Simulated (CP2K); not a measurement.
# H3PO (phosphinous acid): a chain of runs

We compute a structure relaxation (MNDO), then vibrational wavenumbers of H3PO (phosphinous acid). 

Program for the calculation: CP2K 2026.2.

3 further runs of the same task are left out: 2 that didn't finish, 1 set aside as unsound or not needed.

**1. The molecule**

H3PO has 5 atoms, charge 0, and is taken as a singlet. SMILES: `OP`. The coordinates come from a GFN2-xTB relaxation. This is one conformer, not always the lowest. The run starts from this shape.

Bond lengths: O1–P2 1.645 Å, O1–H3 0.958 Å, P2–H4 1.403 Å, P2–H5 1.403 Å. Angles: O1–P2–H4 95.9°, O1–P2–H5 95.7°, P2–O1–H3 113.3°, H4–P2–H5 91.5°.

**2. A structure relaxation at MNDO (run 1)**

The input, run.inp:

```
&GLOBAL
    PROJECT run
    RUN_TYPE GEO_OPT
    PRINT_LEVEL LOW
&END GLOBAL

&FORCE_EVAL
    METHOD Quickstep
    &DFT
        CHARGE 0
        MULTIPLICITY 1
        &QS
            METHOD MNDO
            EPS_DEFAULT 1.0E-10
            &SE
                &COULOMB
                    CUTOFF [angstrom] 50
                    RC_RANGE [angstrom] 0
                &END COULOMB
                &EXCHANGE
                    CUTOFF [angstrom] 50
                    RC_RANGE [angstrom] 0
                &END EXCHANGE
            &END SE
        &END QS
        &POISSON
            PERIODIC NONE
            POISSON_SOLVER ANALYTIC
        &END POISSON
        &SCF
            SCF_GUESS ATOMIC
            EPS_SCF 1.0E-07
            MAX_SCF 100
            ADDED_MOS 2
            &DIAGONALIZATION
                ALGORITHM STANDARD
            &END DIAGONALIZATION
            &MIXING
                METHOD DIRECT_P_MIXING
                ALPHA 0.4
            &END MIXING
        &END SCF
        &PRINT
            &MOMENTS
                PERIODIC F
                REFERENCE COM
                MAX_MOMENT 1
            &END MOMENTS
            &MULLIKEN OFF
            &END MULLIKEN
            &HIRSHFELD OFF
            &END HIRSHFELD
        &END PRINT
    &END DFT
    &SUBSYS
        &CELL
            ABC [angstrom] 10.4 10.6 9.5
            PERIODIC NONE
        &END CELL
        &COORD
            O      0.326920    -0.538490     0.764510
            P      0.075570     0.235390    -0.665060
            H      1.103530    -1.099890     0.760040
            H     -1.287490    -0.081570    -0.762230
            H     -0.218530     1.484560    -0.097260
        &END COORD
        &TOPOLOGY
            &CENTER_COORDINATES
            &END CENTER_COORDINATES
        &END TOPOLOGY
    &END SUBSYS
&END FORCE_EVAL

&MOTION
    &GEO_OPT
        OPTIMIZER BFGS
        MAX_ITER 100
        MAX_FORCE 1.0E-04
        RMS_FORCE 6.7E-05
    &END GEO_OPT
    &PRINT
        &TRAJECTORY
            &EACH
                GEO_OPT 1
            &END EACH
        &END TRAJECTORY
        &FORCES ON
            &EACH
                GEO_OPT 1
            &END EACH
        &END FORCES
        &RESTART OFF
        &END RESTART
        &RESTART_HISTORY OFF
        &END RESTART_HISTORY
    &END PRINT
&END MOTION
```

Started as:

```bash
$ OMP_NUM_THREADS=1 cp2k.psmp run.inp > run.out
```

Output, shortened:

```text
CP2K| version string:                                       CP2K version 2026.2
[...]
 GLOBAL| Method name                                                        CP2K
[...]
 GLOBAL| Run type                                                        GEO_OPT
[...]
                             - Atoms:                                          5
[...]
                             - Spherical basis functions:                     11
[...]
 Number of electrons:                                                         14
[...]
     1 P_Mix/Diag. 0.40E+00    0.0     0.91063958       -16.2811326118 -1.63E+01
[...]
  *** SCF run converged in    17 steps ***
[...]
 ENERGY| Total FORCE_EVAL ( QS ) energy [hartree]            -19.179237676946187
[...]
 OPT| Step number                                                              0
[...]
 OPT| Total energy [hartree]                                      -19.1792376769
[...]
 OPT| Step number                                                              4
[...]
 OPT| Total energy [hartree]                                      -19.1847670453
[...]
 OPT| Step number                                                              5
[...]
 OPT| Total energy [hartree]                                      -19.1847673907
[...]
 ***                    GEOMETRY OPTIMIZATION COMPLETED                      ***
[...]
    14 DIIS/Diag.  0.42E-07    0.0     0.00000002       -19.1847673907 -1.42E-14
  *** SCF run converged in    14 steps ***
  Core-core repulsion energy [eV]:                            499.92029091400747
  Core Hamiltonian energy [eV]:                              -840.88287877337348
  Two-electron integral energy [eV]:                         -362.16296361684135
  Electronic energy [eV]:                                   -1021.96436058179415
  Total energy [eV]:                                         -522.04406966778663
  Atomic reference energy [eV]:                               519.18511071771593
  Heat of formation [kcal/mol]:                               -65.92916484109736
[...]
 SE_DIPOLE| Moment [Debye]         -0.41064082       0.15902429       0.37646576
 SE_DIPOLE| Derivative [a.u.]       0.00000000       0.00000000       0.00000000
 ENERGY| Total FORCE_EVAL ( QS ) energy [hartree]            -19.184767390725909
[...]
```

It took 1.3 s on 1 thread of Intel Xeon Platinum 8375C at 2.90GHz (Ice Lake), shared host; peak memory 0.18 GiB.

Step by step:

| step | energy from the first frame kept (eV) | largest force (eV/Å) |
| --- | --- | --- |
| 1 | 0.0000 | 0.6953 |
| 2 | -0.0156 | 0.1363 |
| 3 | -0.0164 | 0.0712 |
| 4 | -0.0165 | 0.0232 |
| 5 | -0.0165 | 0.0038 |
| 6 | -0.0165 | 0.0038 |

After the run. Bond lengths: O1–P2 1.604 Å, O1–H3 0.942 Å, P2–H4 1.353 Å, P2–H5 1.352 Å. Angles: O1–P2–H4 100.4°, O1–P2–H5 100.3°, P2–O1–H3 111.1°, H4–P2–H5 94.7°.

**3. The harmonic vibrations at MNDO (run 2)**

The input, run.inp:

```
&GLOBAL
  PROJECT_NAME run
  RUN_TYPE VIBRATIONAL_ANALYSIS
  PRINT_LEVEL LOW
&END GLOBAL

&FORCE_EVAL
  METHOD Quickstep
  &DFT
    # Quickstep
    &QS
      METHOD MNDO
      EPS_DEFAULT 1.0E-10
      &SE
        &COULOMB
          CUTOFF [angstrom] 50
          RC_RANGE [angstrom] 0
        &END COULOMB
        &EXCHANGE
          CUTOFF [angstrom] 50
          RC_RANGE [angstrom] 0
        &END EXCHANGE
      &END SE
    &END QS
    # cluster boundary conditions
    &POISSON
      PERIODIC NONE
      POISSON_SOLVER ANALYTIC
    &END POISSON
    &SCF
      SCF_GUESS ATOMIC
      EPS_SCF 1.0E-08
      MAX_SCF 100
      ADDED_MOS 2
      &DIAGONALIZATION
        ALGORITHM STANDARD
      &END DIAGONALIZATION
      &MIXING
        METHOD DIRECT_P_MIXING
        ALPHA 0.4
      &END MIXING
    &END SCF
    # extra output
    &PRINT
      &MOMENTS
        PERIODIC F
        REFERENCE COM
        MAX_MOMENT 1
      &END MOMENTS
      &MULLIKEN OFF
      &END MULLIKEN
      &HIRSHFELD OFF
      &END HIRSHFELD
    &END PRINT
  &END DFT
  # structure
  &SUBSYS
    # vacuum box
    &CELL
      ABC 10.4 10.6 9.6
      PERIODIC NONE
    &END CELL
    &COORD
      O      5.616668     4.561237     5.530771
      P      5.333388     5.336239     4.154745
      H      6.391493     4.030124     5.467457
      H      4.029424     5.030096     3.966968
      H      5.088934     6.580623     4.624358
    &END COORD
    &TOPOLOGY
      &CENTER_COORDINATES
      &END CENTER_COORDINATES
    &END TOPOLOGY
  &END SUBSYS
&END FORCE_EVAL

# normal modes by finite differences
&VIBRATIONAL_ANALYSIS
  DX 0.005
  INTENSITIES T
  NPROC_REP 1
  &PRINT
    &PROGRAM_RUN_INFO ON
    &END PROGRAM_RUN_INFO
  &END PRINT
&END VIBRATIONAL_ANALYSIS
```

Started as:

```bash
$ OMP_NUM_THREADS=1 cp2k.psmp -i run.inp > run.out 2>&1
```

Output, shortened:

```text
CP2K| version string:                                       CP2K version 2026.2
[...]
 GLOBAL| Method name                                                        CP2K
[...]
 GLOBAL| Run type                                           VIBRATIONAL_ANALYSIS
[...]
                             - Atoms:                                          5
[...]
                             - Spherical basis functions:                     11
[...]
  Dipole moment [Debye]
    X=   -0.00150082 Y=    0.00840532 Z=    0.00818117     Total=     0.01182512
 VIB|
[...]
 VIB|Frequency (cm^-1)  2.1312002942E+02    9.9885438326E+02    1.0024987003E+03
 VIB|IR int (KM/Mole)   8.1130529694E+01    6.4378080581E+01    3.2552324649E+01
[...]
 VIB|Frequency (cm^-1)  1.0770672774E+03    1.1531597106E+03    1.2954062619E+03
 VIB|IR int (KM/Mole)   5.0327247490E+01    4.0066561827E+01    5.5272199925E+01
[...]
 VIB|Frequency (cm^-1)  2.6183697110E+03    2.6539394067E+03    4.0416152327E+03
 VIB|IR int (KM/Mole)   2.1321222595E+01    1.2495261132E+01    6.2674526301E+01
[...]
```

Wall time 2.1 s (1 thread of Intel Xeon Platinum 8375C at 2.90GHz (Ice Lake), shared host); peak memory 0.19 GiB.

**4. What came out**

```
                                quantity           value
    run 1, MNDO: total energy at the end    -19.18477 Eh
              run 1, MNDO: dipole moment          0.58 D
          run 1, MNDO: heat of formation  -65.9 kcal/mol
 run 2, MNDO: lowest harmonic wavenumber        213 cm⁻¹
run 2, MNDO: highest harmonic wavenumber       4042 cm⁻¹
          run 2, MNDO: zero-point energy     90.0 kJ/mol
```

In words: The optimisation (run 1, MNDO) took 5 steps. All 9 modes (run 2, MNDO) are real, so the shape is a minimum at this level.
